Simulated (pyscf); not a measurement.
## Routes from `[SiH3][SiH2][Cl]`

Candidate steps break at most two bonds and form at most two. Each was searched with GFN2-xTB (tblite) first. Structures and frequencies: ωB97X-D3(BJ)/def2-SVP in PySCF. MP2 and CC: frozen core, UHF for open shells. ΔMP2 is the change of the MP2 total energy from the triple- to the quadruple-zeta basis. Energies: CCSD(T)/def2-TZVPP + ΔMP2(QZVPP), kJ/mol, from the reactant's lowest minimum found, singlet surface; ΔG‡ with ideal gas, 1 atm, RRHO with modes under 100 cm⁻¹ raised to 100, one conformer, R ln 2 for chiral ones without a mode under 150 cm⁻¹.

```tsv
products	type	ΔE‡	ΔE	ΔG‡ 298 K	ΔG‡ 900 K	ν‡ (cm⁻¹)
SiH₄ + :HSi–Cl [singlet]	1,1-elimination	197.1	+190.2	191.9	198.3	468i
H₃Si–Cl + SiH₂ [singlet]	1,1-elimination	218.0	+232.1	–	–	277i
H₃Si–SiH₂–Cl	concerted two-bond exchange	302.6	0.0	299.7	310.2	1012i
```

A dash marks a saddle under its separated products, whose escape then sets the rate. Row 1: On the product side the descent ends in a complex, 31.0 kJ/mol under the separated species and 17.6 kJ/mol under the saddle at ωB97X-D3(BJ)/def2-TZVP. Row 2: On the product side the descent ends in an adduct with a Cl–Si contact, 55.3 kJ/mol under the separated species and 13.2 kJ/mol under the saddle at ωB97X-D3(BJ)/def2-TZVP. 

Candidates for which no direct saddle was found, with how the search ended (this doesn't prove that none exists):
- H₃Si–Si:–Cl + H₂: saddle search did not converge
- :HSi–SiH₂–Cl + H₂: search ended without exactly one imaginary mode

Plain bond fissions and candidates not yet searched are not listed, and one of them may be faster. Each barrier is that of the saddle found; lower ones may exist. The CCSD(T) − MP2 part came from the unnamed code, without density fitting, on the same reference.
